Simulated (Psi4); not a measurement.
# SiH2O2 (SMILES O[Si]O): r2SCAN/cc-pVQZ (density fitting, sweep point 3)

What is the vertical ionisation energy of SiH2O2 at r2SCAN/cc-pVQZ (density fitting, sweep point 3)? 

The calculation is run with Psi4 1.11.

**1. The structure to begin with**

SiH2O2: 5 atoms, total charge 0, spin state singlet. SMILES: `O[Si]O`. Geometry: relaxed at PBE0-D4/def2-TZVP. This is one conformer, not always the lowest.

Bond lengths: O1–Si2 1.642 Å, Si2–O3 1.663 Å, O1–H4 0.964 Å, O3–H5 0.960 Å. Angles: O1–Si2–O3 99.4°, Si2–O1–H4 117.5°, Si2–O3–H5 116.1°.

**2. The energy at r2SCAN/cc-pVQZ (density fitting, sweep point 3)**

job.in reads:

```
memory 1600 MB

molecule molecule1 {
  O     -1.443200    -0.105600    -0.275000
  Si    -0.212000    -0.791300     0.567700
  O      1.036000     0.187500     0.068600
  H     -1.231900     0.648900    -0.836100
  H      1.901100    -0.013100     0.433400
  units angstrom
  symmetry c1
}

set {
  basis cc-pVQZ
  puream true
  scf_type df
  dft_radial_points 99
  dft_spherical_points 590
}

result, w = energy('r2scan', return_wfn=True)
```

On the command line:

```sh
$ psi4 -i job.in -o job.out -n 1
```

job.out:

```text
[...]
  Running in c1 symmetry.
[...]
  Nuclear repulsion =  103.646253627355790
[...]
  Multiplicity = 1
[...]
  Nalpha       = 16
  Nbeta        = 16
[...]
    Number of basis functions: 229
[...]
   @DF-RKS iter   1:  -440.81546699825230   -2.07452e-01   4.63342e-03 DIIS/ADIIS
[...]
   @DF-RKS iter   9:  -441.20187191777023   -3.87365e-08   2.05320e-07 DIIS
[...]
    Orbital Energies [Eh]
    ---------------------
    Doubly Occupied:
       1A    -65.876089     2A    -18.968334     3A    -18.961860
       4A     -5.228231     5A     -3.574581     6A     -3.570695
       7A     -3.566820     8A     -0.991184     9A     -0.965823
      10A     -0.533421    11A     -0.494619    12A     -0.375086
      13A     -0.346609    14A     -0.337376    15A     -0.306678
      16A     -0.227196
[...]
  @DF-RKS Final Energy:  -441.20187191777023
   => Energetics <=
    Nuclear Repulsion Energy =            103.6462536273557902
    One-Electron Energy =                -816.1666841315378633
    Two-Electron Energy =                 310.1071539536142154
    DFT Exchange-Correlation Energy =     -38.7885953672023831
    Empirical Dispersion Energy =           0.0000000000000000
    VV10 Nonlocal Energy =                  0.0000000000000000
    Total Energy =                       -441.2018719177702337
[...]
 Multipole Moments:
 ------------------------------------------------------------------------------------
     Multipole            Electronic (a.u.)      Nuclear  (a.u.)        Total (a.u.)
 ------------------------------------------------------------------------------------
 L = 1.  Multiply by 2.5417464519 to convert [e a0] to [Debye]
 Dipole X            :         -0.3214091            0.9827718            0.6613627
 Dipole Y            :         -0.8936313            1.2000747            0.3064434
 Dipole Z            :          0.6473521           -0.7406014           -0.0932494
 Magnitude           :                                                    0.7348494
[...]
```

It took 82 s on 1 thread of Intel Xeon Platinum 8488C (Sapphire Rapids), shared host; peak memory 1.4 GiB.

**3. The doublet cation at the same level**

h2o2si.inp reads:

```
memory 1600 MB

molecule {
  1 2
  O     -1.443200    -0.105600    -0.275000
  Si    -0.212000    -0.791300     0.567700
  O      1.036000     0.187500     0.068600
  H     -1.231900     0.648900    -0.836100
  H      1.901100    -0.013100     0.433400
  symmetry c1
}

set basis cc-pVQZ
set reference uks
set puream true
set scf_type df
set dft_radial_points 99
set dft_spherical_points 590
set maxiter 150

result, w = energy('r2scan', return_wfn=True)
```

On the command line:

```sh
$ psi4 h2o2si.inp h2o2si.out -n 1
```

h2o2si.out:

```text
[...]
  Running in c1 symmetry.
[...]
  Nuclear repulsion =  103.646253627355790
[...]
  Multiplicity = 2
[...]
  Nalpha       = 16
  Nbeta        = 15
[...]
    Number of basis functions: 229
[...]
   @DF-UKS iter   1:  -440.49612067914256    1.11894e-01   4.40141e-03 DIIS/ADIIS
[...]
   @DF-UKS iter  10:  -440.85762208318636   -2.82062e-07   7.00237e-07 DIIS
[...]
   @S^2 Observed:                7.563477279E-01
[...]
    Orbital Energies [Eh]
    ---------------------
    Alpha Occupied:
       1A    -66.220475     2A    -19.246965     3A    -19.216044
       4A     -5.567046     5A     -3.914021     6A     -3.910267
       7A     -3.907344     8A     -1.254572     9A     -1.218282
      10A     -0.797097    11A     -0.748394    12A     -0.652254
      13A     -0.600166    14A     -0.579840    15A     -0.552916
      16A     -0.549817
    Alpha Virtual:
      17A     -0.351494    18A     -0.259449    19A     -0.197936
      20A     -0.133434    21A     -0.106121    22A     -0.050051
      23A     -0.031017    24A     -0.018152    25A     -0.006341
[...]
  @DF-UKS Final Energy:  -440.85762208318636
   => Energetics <=
    Nuclear Repulsion Energy =            103.6462536273557902
    One-Electron Energy =                -807.1019178959195415
    Two-Electron Energy =                 301.0954650321564259
    DFT Exchange-Correlation Energy =     -38.4974228467790738
    Empirical Dispersion Energy =           0.0000000000000000
    VV10 Nonlocal Energy =                  0.0000000000000000
    Total Energy =                       -440.8576220831863566
[...]
 Multipole Moments:
 ------------------------------------------------------------------------------------
     Multipole            Electronic (a.u.)      Nuclear  (a.u.)        Total (a.u.)
 ------------------------------------------------------------------------------------
 L = 1.  Multiply by 2.5417464519 to convert [e a0] to [Debye]
 Dipole X            :         -0.2035624            0.9827718            0.7792093
 Dipole Y            :         -1.7558362            1.2000747           -0.5557615
 Dipole Z            :          1.3720762           -0.7406014            0.6314748
 Magnitude           :                                                    1.1466466
[...]
```

It took 2.1 min on 1 thread of Intel Xeon Platinum 8488C (Sapphire Rapids), shared host; peak memory 1.4 GiB.

**4. Outcome**

At r2SCAN/cc-pVQZ (density fitting, sweep point 3):

| quantity | value |
| --- | --- |
| singlet SiH2O2: total energy | -441.20187 Eh |
| singlet SiH2O2: dipole moment | 1.87 D |
| singlet SiH2O2: HOMO energy | -6.18 eV |
| singlet SiH2O2: LUMO energy | -1.84 eV |
| singlet SiH2O2: HOMO–LUMO gap | 4.34 eV |
| doublet cation: total energy | -440.85762 Eh |
| doublet cation: HOMO energy (highest over α and β) | -14.96 eV |
| doublet cation: LUMO energy (lowest over α and β) | -12.24 eV |
| doublet cation: ⟨S²⟩ | 0.756 |
| vertical ionisation energy (to the doublet cation) | 9.368 eV |

**Reading.** The vertical ionisation energy comes to 9.37 eV (216 kcal/mol). −ε(HOMO) before ionisation, 6.18 eV, is 3.19 eV below this ionisation energy.
